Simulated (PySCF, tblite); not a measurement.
# CHOP: diradical character, part 2 of 4

tblite 0.8.0 and PySCF 2.14.0. Atoms count from 0.

### 9 Diradical character: M06-2X/def2-TZVP, geometry of multiplicity 3

What the job is given:

```
{"job": {"kind": "bs", "xc": "M06-2X", "basis": "def2-TZVP", "rks": true, "grid": 2}, "charge": 0, "high_spin_multiplicity": 3}
P      1.672955    -0.139424    -0.012338
C     -0.170322     0.019689    -0.011225
O     -0.905769    -0.937142     0.001323
H     -0.576296     1.066423    -0.023468
```

With the program's defaults for keys left out, this is: M06-2X/def2-TZVP high-spin, broken-symmetry and restricted single points, gas phase.

The log of the run:

```text
high-spin state, multiplicity 3
final grid: 39720 points
cycle   1  E = -455.1770275954  dE = -1.974e-02  |g| = 5.245e-02  |ddm| = 2.400e-01
cycle   2  E = -455.1790158845  dE = -1.988e-03  |g| = 5.380e-02  |ddm| = 7.225e-02
cycle   3  E = -455.1804016210  dE = -1.386e-03  |g| = 1.956e-02  |ddm| = 3.268e-02
cycle   4  E = -455.1809913249  dE = -5.897e-04  |g| = 1.158e-02  |ddm| = 2.301e-02
cycle   5  E = -455.1812930003  dE = -3.017e-04  |g| = 4.941e-03  |ddm| = 2.304e-02
cycle   6  E = -455.1813582637  dE = -6.526e-05  |g| = 2.284e-03  |ddm| = 1.094e-02
cycle   7  E = -455.1813720278  dE = -1.376e-05  |g| = 6.984e-04  |ddm| = 5.925e-03
cycle   8  E = -455.1813734613  dE = -1.434e-06  |g| = 2.116e-04  |ddm| = 2.164e-03
cycle   9  E = -455.1813735720  dE = -1.107e-07  |g| = 4.820e-05  |ddm| = 6.652e-04
cycle  10  E = -455.1813735776  dE = -5.595e-09  |g| = 1.789e-05  |ddm| = 1.339e-04
converged SCF energy = -455.1813735776

broken-symmetry state, M_S = 0, start: spins of the second site flipped
final grid: 39720 points
cycle   1  E = -455.1651250356  dE = -3.037e-03  |g| = 1.454e-02  |ddm| = 7.964e-02
cycle   2  E = -455.1654327513  dE = -3.077e-04  |g| = 6.243e-03  |ddm| = 2.314e-02
cycle   3  E = -455.1655063249  dE = -7.357e-05  |g| = 5.092e-03  |ddm| = 1.180e-02
cycle   4  E = -455.1655331152  dE = -2.679e-05  |g| = 2.541e-03  |ddm| = 5.346e-03
cycle   5  E = -455.1655446592  dE = -1.154e-05  |g| = 1.656e-03  |ddm| = 3.532e-03
cycle   6  E = -455.1655527428  dE = -8.084e-06  |g| = 7.497e-04  |ddm| = 4.498e-03
cycle   7  E = -455.1655535045  dE = -7.617e-07  |g| = 1.156e-04  |ddm| = 1.440e-03
cycle   8  E = -455.1655535288  dE = -2.431e-08  |g| = 3.204e-05  |ddm| = 2.852e-04
cycle   9  E = -455.1655535305  dE = -1.760e-09  |g| = 9.447e-06  |ddm| = 7.456e-05
converged SCF energy = -455.1655535305

<S^2> high spin = 2.0131, broken symmetry = 1.0115
E(HS) - E(BS) = -3472.10 cm-1
J_noodleman = 3472.10 cm-1
J_unprojected = 1736.05 cm-1
J_yamaguchi = 3466.73 cm-1

restricted closed-shell singlet
final grid: 39720 points
cycle   1  E = -455.1461700892  dE = -3.591e-03  |g| = 9.358e-02  |ddm| = 1.900e-01
cycle   2  E = -455.1439363808  dE =  2.234e-03  |g| = 1.480e-01  |ddm| = 1.528e-01
cycle   3  E = -455.1480506844  dE = -4.114e-03  |g| = 9.918e-03  |ddm| = 8.889e-02
cycle   4  E = -455.1480821620  dE = -3.148e-05  |g| = 3.599e-03  |ddm| = 9.269e-03
cycle   5  E = -455.1480948669  dE = -1.270e-05  |g| = 1.113e-03  |ddm| = 7.955e-03
cycle   6  E = -455.1480984214  dE = -3.554e-06  |g| = 6.728e-04  |ddm| = 4.724e-03
cycle   7  E = -455.1480998575  dE = -1.436e-06  |g| = 3.216e-04  |ddm| = 3.501e-03
cycle   8  E = -455.1481002214  dE = -3.640e-07  |g| = 1.244e-04  |ddm| = 2.176e-03
cycle   9  E = -455.1481002534  dE = -3.196e-08  |g| = 4.146e-05  |ddm| = 6.895e-04
cycle  10  E = -455.1481002549  dE = -1.545e-09  |g| = 8.895e-06  |ddm| = 1.341e-04
converged SCF energy = -455.1481002549
```

Wall time 21 s (1 thread of Arm Neoverse N1, shared host); peak memory 0.37 GiB.

Key values:

```
                                                                           quantity          value
                                                                      J (Yamaguchi)      3467 cm⁻¹
                                                      low less high spin, projected  20.0 kcal/mol
closed shell less high spin (no spin gap: the broken-symmetry state lies far lower)  20.9 kcal/mol
```

### 10 Diradical character: BHandHLYP/def2-TZVP, geometry of multiplicity 3

What the job is given:

```
{"job": {"kind": "bs", "xc": "BHandHLYP", "basis": "def2-TZVP", "rks": true, "grid": 1}, "charge": 0, "high_spin_multiplicity": 3}
P      1.672955    -0.139424    -0.012338
C     -0.170322     0.019689    -0.011225
O     -0.905769    -0.937142     0.001323
H     -0.576296     1.066423    -0.023468
```

With the program's defaults for keys left out, this is: BHandHLYP/def2-TZVP high-spin, broken-symmetry and restricted single points, gas phase.

The log of the run:

```text
high-spin state, multiplicity 3
final grid: 19248 points
cycle   1  E = -455.1853875671  dE = -1.190e-02  |g| = 3.862e-02  |ddm| = 1.629e-01
cycle   2  E = -455.1866319193  dE = -1.244e-03  |g| = 2.990e-02  |ddm| = 5.775e-02
cycle   3  E = -455.1872163964  dE = -5.845e-04  |g| = 1.336e-02  |ddm| = 2.176e-02
cycle   4  E = -455.1875443544  dE = -3.280e-04  |g| = 1.104e-02  |ddm| = 1.663e-02
cycle   5  E = -455.1877994512  dE = -2.551e-04  |g| = 5.249e-03  |ddm| = 1.989e-02
cycle   6  E = -455.1879048647  dE = -1.054e-04  |g| = 2.884e-03  |ddm| = 1.358e-02
cycle   7  E = -455.1879371780  dE = -3.231e-05  |g| = 9.523e-04  |ddm| = 9.497e-03
cycle   8  E = -455.1879414309  dE = -4.253e-06  |g| = 3.028e-04  |ddm| = 4.237e-03
cycle   9  E = -455.1879416270  dE = -1.962e-07  |g| = 7.467e-05  |ddm| = 8.747e-04
cycle  10  E = -455.1879416410  dE = -1.393e-08  |g| = 3.018e-05  |ddm| = 2.098e-04
cycle  11  E = -455.1879416431  dE = -2.093e-09  |g| = 1.208e-05  |ddm| = 8.502e-05
converged SCF energy = -455.1879416431

broken-symmetry state, M_S = 0, start: spins of the second site flipped
final grid: 19248 points
cycle   1  E = -455.1772474429  dE = -6.119e-03  |g| = 2.254e-02  |ddm| = 8.243e-02
cycle   2  E = -455.1779264366  dE = -6.790e-04  |g| = 1.108e-02  |ddm| = 2.764e-02
cycle   3  E = -455.1780789452  dE = -1.525e-04  |g| = 1.113e-02  |ddm| = 1.651e-02
cycle   4  E = -455.1781777319  dE = -9.879e-05  |g| = 4.687e-03  |ddm| = 8.882e-03
cycle   5  E = -455.1782225780  dE = -4.485e-05  |g| = 3.205e-03  |ddm| = 5.804e-03
cycle   6  E = -455.1782803883  dE = -5.781e-05  |g| = 1.604e-03  |ddm| = 1.267e-02
cycle   7  E = -455.1782879261  dE = -7.538e-06  |g| = 3.968e-04  |ddm| = 4.942e-03
cycle   8  E = -455.1782884929  dE = -5.667e-07  |g| = 1.302e-04  |ddm| = 1.486e-03
cycle   9  E = -455.1782885329  dE = -4.007e-08  |g| = 3.124e-05  |ddm| = 3.671e-04
cycle  10  E = -455.1782885361  dE = -3.121e-09  |g| = 1.340e-05  |ddm| = 1.043e-04
converged SCF energy = -455.1782885361

<S^2> high spin = 2.0252, broken symmetry = 1.0295
E(HS) - E(BS) = -2118.61 cm-1
J_noodleman = 2118.61 cm-1
J_unprojected = 1059.31 cm-1
J_yamaguchi = 2127.81 cm-1

restricted closed-shell singlet
final grid: 19248 points
cycle   1  E = -455.1476789508  dE = -2.098e-03  |g| = 9.850e-02  |ddm| = 1.873e-01
cycle   2  E = -455.1454737468  dE =  2.205e-03  |g| = 1.514e-01  |ddm| = 1.602e-01
cycle   3  E = -455.1497715418  dE = -4.298e-03  |g| = 9.381e-03  |ddm| = 9.145e-02
cycle   4  E = -455.1498017270  dE = -3.019e-05  |g| = 3.445e-03  |ddm| = 8.917e-03
cycle   5  E = -455.1498133850  dE = -1.166e-05  |g| = 9.944e-04  |ddm| = 7.686e-03
cycle   6  E = -455.1498162292  dE = -2.844e-06  |g| = 5.313e-04  |ddm| = 4.306e-03
cycle   7  E = -455.1498170688  dE = -8.396e-07  |g| = 2.219e-04  |ddm| = 2.624e-03
cycle   8  E = -455.1498172352  dE = -1.664e-07  |g| = 7.528e-05  |ddm| = 1.459e-03
cycle   9  E = -455.1498172447  dE = -9.423e-09  |g| = 1.204e-05  |ddm| = 3.768e-04
converged SCF energy = -455.1498172447
```

It took 7.9 s on 1 thread of Arm Neoverse N1, shared host; peak memory 0.37 GiB.

From this job:

```
                                                                           quantity          value
                                                                      J (Yamaguchi)      2128 cm⁻¹
                                                      low less high spin, projected  12.3 kcal/mol
closed shell less high spin (no spin gap: the broken-symmetry state lies far lower)  23.9 kcal/mol
```

### 11 Diradical character: r2SCAN/def2-TZVP, geometry of multiplicity 3

What the job is given:

```
{"job": {"kind": "bs", "xc": "r2SCAN", "basis": "def2-TZVP", "rks": true, "grid": 2}, "charge": 0, "high_spin_multiplicity": 3}
P      1.672955    -0.139424    -0.012338
C     -0.170322     0.019689    -0.011225
O     -0.905769    -0.937142     0.001323
H     -0.576296     1.066423    -0.023468
```

With the program's defaults for keys left out, this is: r2SCAN/def2-TZVP high-spin, broken-symmetry and restricted single points, gas phase.

The log of the run:

```text
high-spin state, multiplicity 3
coarse grid: 19248 points
cycle   1  E = -455.0233268196  dE =  3.398e-01  |g| = 5.707e-01  |ddm| = 1.264e+00
cycle   2  E = -451.6200362571  dE =  3.403e+00  |g| = 2.395e+00  |ddm| = 2.209e+00
cycle   3  E = -455.1529822339  dE = -3.533e+00  |g| = 1.552e-01  |ddm| = 2.075e+00
cycle   4  E = -455.1535727724  dE = -5.905e-04  |g| = 1.302e-01  |ddm| = 2.717e-01
cycle   5  E = -455.1647667432  dE = -1.119e-02  |g| = 3.280e-02  |ddm| = 1.371e-01
cycle   6  E = -455.1653383774  dE = -5.716e-04  |g| = 9.264e-03  |ddm| = 3.017e-02
cycle   7  E = -455.1654201204  dE = -8.174e-05  |g| = 4.211e-03  |ddm| = 1.395e-02
cycle   8  E = -455.1654397051  dE = -1.958e-05  |g| = 1.566e-03  |ddm| = 5.314e-03
cycle   9  E = -455.1654454127  dE = -5.708e-06  |g| = 7.605e-04  |ddm| = 3.597e-03
final grid: 39720 points
cycle  10  E = -455.1654199267  dE =  3.957e-07  |g| = 3.294e-03  |ddm| = 4.909e-03
cycle  11  E = -455.1653905748  dE =  2.935e-05  |g| = 9.197e-03  |ddm| = 7.292e-03
cycle  12  E = -455.1654241935  dE = -3.362e-05  |g| = 3.970e-04  |ddm| = 5.422e-03
cycle  13  E = -455.1654242742  dE = -8.071e-08  |g| = 1.793e-04  |ddm| = 4.255e-04
cycle  14  E = -455.1654242975  dE = -2.328e-08  |g| = 9.238e-05  |ddm| = 2.401e-04
cycle  15  E = -455.1654243062  dE = -8.723e-09  |g| = 4.313e-05  |ddm| = 1.401e-04
converged SCF energy = -455.1654243062

broken-symmetry state, M_S = 0, start: spins of the second site flipped
final grid: 39720 points
cycle   1  E = -455.1553900260  dE = -7.632e-03  |g| = 2.036e-02  |ddm| = 1.110e-01
cycle   2  E = -455.1555977867  dE = -2.078e-04  |g| = 2.206e-02  |ddm| = 3.876e-02
cycle   3  E = -455.1557745977  dE = -1.768e-04  |g| = 1.633e-02  |ddm| = 3.086e-02
cycle   4  E = -455.1558732422  dE = -9.864e-05  |g| = 8.861e-03  |ddm| = 1.285e-02
cycle   5  E = -455.1559148655  dE = -4.162e-05  |g| = 2.110e-03  |ddm| = 6.973e-03
cycle   6  E = -455.1559191540  dE = -4.288e-06  |g| = 1.061e-03  |ddm| = 2.475e-03
cycle   7  E = -455.1559215011  dE = -2.347e-06  |g| = 2.754e-04  |ddm| = 2.685e-03
cycle   8  E = -455.1559215933  dE = -9.217e-08  |g| = 1.044e-04  |ddm| = 5.770e-04
cycle   9  E = -455.1559216011  dE = -7.864e-09  |g| = 2.150e-05  |ddm| = 1.397e-04
converged SCF energy = -455.1559216011

<S^2> high spin = 2.0191, broken symmetry = 1.0242
E(HS) - E(BS) = -2085.60 cm-1
J_noodleman = 2085.60 cm-1
J_unprojected = 1042.80 cm-1
J_yamaguchi = 2096.30 cm-1

restricted closed-shell singlet
final grid: 39720 points
cycle   1  E = -454.4668397946  dE =  6.514e-01  |g| = 1.398e+00  |ddm| = 1.494e+00
cycle   2  E = -452.0465254455  dE =  2.420e+00  |g| = 3.339e+00  |ddm| = 2.934e+00
cycle   3  E = -454.6049683845  dE = -2.558e+00  |g| = 1.354e+00  |ddm| = 1.855e+00
cycle   4  E = -454.9919931581  dE = -3.870e-01  |g| = 6.407e-01  |ddm| = 6.611e-01
cycle   5  E = -455.0931668497  dE = -1.012e-01  |g| = 3.874e-01  |ddm| = 5.443e-01
cycle   6  E = -455.1172835958  dE = -2.412e-02  |g| = 1.395e-01  |ddm| = 2.991e-01
cycle   7  E = -455.1247483295  dE = -7.465e-03  |g| = 4.539e-02  |ddm| = 2.250e-01
cycle   8  E = -455.1253862237  dE = -6.379e-04  |g| = 1.303e-02  |ddm| = 8.043e-02
cycle   9  E = -455.1254522404  dE = -6.602e-05  |g| = 4.680e-03  |ddm| = 2.758e-02
cycle  10  E = -455.1254531192  dE = -8.788e-07  |g| = 2.431e-03  |ddm| = 2.276e-02
cycle  11  E = -455.1254523742  dE =  7.449e-07  |g| = 2.385e-03  |ddm| = 3.874e-02
cycle  12  E = -455.1254592224  dE = -6.848e-06  |g| = 4.184e-04  |ddm| = 2.044e-02
cycle  13  E = -455.1254592746  dE = -5.219e-08  |g| = 5.420e-05  |ddm| = 6.677e-04
cycle  14  E = -455.1254592754  dE = -8.018e-10  |g| = 1.380e-05  |ddm| = 5.968e-05
converged SCF energy = -455.1254592754
```

Run time: 29 s. Hardware: 1 thread of Arm Neoverse N1, shared host; peak memory 0.38 GiB.

In short:

```
                                                                           quantity          value
                                                                      J (Yamaguchi)      2096 cm⁻¹
                                                      low less high spin, projected  12.1 kcal/mol
closed shell less high spin (no spin gap: the broken-symmetry state lies far lower)  25.1 kcal/mol
```

### 12 Diradical character: M06-2X/6-31G*, geometry of multiplicity 3

What the job is given:

```
{"job": {"kind": "bs", "xc": "M06-2X", "basis": "6-31G*", "rks": true, "grid": 2, "x2c": false}, "charge": 0, "high_spin_multiplicity": 3}
P      1.672955    -0.139424    -0.012338
C     -0.170322     0.019689    -0.011225
O     -0.905769    -0.937142     0.001323
H     -0.576296     1.066423    -0.023468
```

With the program's defaults for keys left out, this is: M06-2X/6-31G* high-spin, broken-symmetry and restricted single points, gas phase.

The log of the run:

```text
high-spin state, multiplicity 3
coarse grid: 19248 points
cycle   1  E = -454.9659613437  dE =  3.318e-01  |g| = 5.163e-01  |ddm| = 1.580e+00
cycle   2  E = -454.6760144855  dE =  2.899e-01  |g| = 1.009e+00  |ddm| = 1.092e+00
cycle   3  E = -455.0948923638  dE = -4.189e-01  |g| = 3.234e-02  |ddm| = 7.297e-01
cycle   4  E = -455.0964624709  dE = -1.570e-03  |g| = 1.945e-02  |ddm| = 7.380e-02
cycle   5  E = -455.0967982614  dE = -3.358e-04  |g| = 9.797e-03  |ddm| = 3.572e-02
cycle   6  E = -455.0969003829  dE = -1.021e-04  |g| = 2.799e-03  |ddm| = 1.756e-02
cycle   7  E = -455.0969159752  dE = -1.559e-05  |g| = 9.035e-04  |ddm| = 8.598e-03
cycle   8  E = -455.0969187451  dE = -2.770e-06  |g| = 4.017e-04  |ddm| = 2.885e-03
final grid: 39720 points
cycle   9  E = -455.0973046639  dE = -2.960e-06  |g| = 6.125e-04  |ddm| = 3.248e-03
cycle  10  E = -455.0973048863  dE = -2.225e-07  |g| = 7.002e-04  |ddm| = 1.346e-03
cycle  11  E = -455.0973051177  dE = -2.314e-07  |g| = 2.015e-04  |ddm| = 6.127e-04
cycle  12  E = -455.0973051909  dE = -7.320e-08  |g| = 1.224e-04  |ddm| = 4.134e-04
cycle  13  E = -455.0973052288  dE = -3.792e-08  |g| = 5.714e-05  |ddm| = 3.204e-04
cycle  14  E = -455.0973052409  dE = -1.205e-08  |g| = 1.935e-05  |ddm| = 2.211e-04
cycle  15  E = -455.0973052422  dE = -1.365e-09  |g| = 5.463e-06  |ddm| = 8.756e-05
converged SCF energy = -455.0973052422

broken-symmetry state, M_S = 0, start: spins of the second site flipped
final grid: 39720 points
cycle   1  E = -455.0807425320  dE = -2.410e-03  |g| = 1.233e-02  |ddm| = 7.638e-02
cycle   2  E = -455.0809776554  dE = -2.351e-04  |g| = 5.375e-03  |ddm| = 2.352e-02
cycle   3  E = -455.0810463846  dE = -6.873e-05  |g| = 4.246e-03  |ddm| = 1.357e-02
cycle   4  E = -455.0810709130  dE = -2.453e-05  |g| = 2.342e-03  |ddm| = 6.471e-03
cycle   5  E = -455.0810847149  dE = -1.380e-05  |g| = 1.569e-03  |ddm| = 5.862e-03
cycle   6  E = -455.0810908941  dE = -6.179e-06  |g| = 5.126e-04  |ddm| = 5.548e-03
cycle   7  E = -455.0810911752  dE = -2.811e-07  |g| = 5.405e-05  |ddm| = 1.144e-03
cycle   8  E = -455.0810911820  dE = -6.829e-09  |g| = 1.663e-05  |ddm| = 1.824e-04
converged SCF energy = -455.0810911820

<S^2> high spin = 2.0126, broken symmetry = 1.0090
E(HS) - E(BS) = -3558.57 cm-1
J_noodleman = 3558.57 cm-1
J_unprojected = 1779.29 cm-1
J_yamaguchi = 3545.91 cm-1

restricted closed-shell singlet
final grid: 39720 points
cycle   1  E = -455.0598583747  dE = -2.055e-03  |g| = 8.301e-02  |ddm| = 2.174e-01
cycle   2  E = -455.0580678445  dE =  1.791e-03  |g| = 1.302e-01  |ddm| = 1.663e-01
cycle   3  E = -455.0614950508  dE = -3.427e-03  |g| = 7.966e-03  |ddm| = 9.805e-02
cycle   4  E = -455.0615247641  dE = -2.971e-05  |g| = 3.372e-03  |ddm| = 1.319e-02
cycle   5  E = -455.0615425490  dE = -1.778e-05  |g| = 1.166e-03  |ddm| = 1.417e-02
cycle   6  E = -455.0615478957  dE = -5.347e-06  |g| = 7.613e-04  |ddm| = 8.801e-03
cycle   7  E = -455.0615498295  dE = -1.934e-06  |g| = 2.871e-04  |ddm| = 6.429e-03
cycle   8  E = -455.0615501013  dE = -2.719e-07  |g| = 8.263e-05  |ddm| = 2.893e-03
cycle   9  E = -455.0615501114  dE = -1.004e-08  |g| = 1.988e-05  |ddm| = 5.747e-04
cycle  10  E = -455.0615501116  dE = -2.005e-10  |g| = 3.705e-06  |ddm| = 5.747e-05
converged SCF energy = -455.0615501116
```

It took 9 s on 1 thread of Arm Neoverse N1, shared host; peak memory 0.38 GiB.

Key values:

```
                                                                           quantity          value
                                                                      J (Yamaguchi)      3546 cm⁻¹
                                                      low less high spin, projected  20.4 kcal/mol
closed shell less high spin (no spin gap: the broken-symmetry state lies far lower)  22.4 kcal/mol
```

### 13 Diradical character: M06-2X/6-31G-x, geometry of multiplicity 3

What the job is given:

```
{"job": {"kind": "bs", "xc": "M06-2X", "basis": "6-31G-x", "rks": true, "grid": 2}, "charge": 0, "high_spin_multiplicity": 3}
P      1.672955    -0.139424    -0.012338
C     -0.170322     0.019689    -0.011225
O     -0.905769    -0.937142     0.001323
H     -0.576296     1.066423    -0.023468
```

Level: M06-2X/6-31G-x high-spin, broken-symmetry and restricted single points, gas phase.

The log of the run:

```text
KeyError: 'Basis set 6-31G-x does not exist'
```

Hardware: 1 thread of Arm Neoverse N1, shared host.

Why it failed: The input was refused with the message shown. Cure: check the setting that the message names.

(Part 2 of 4 ends here.)
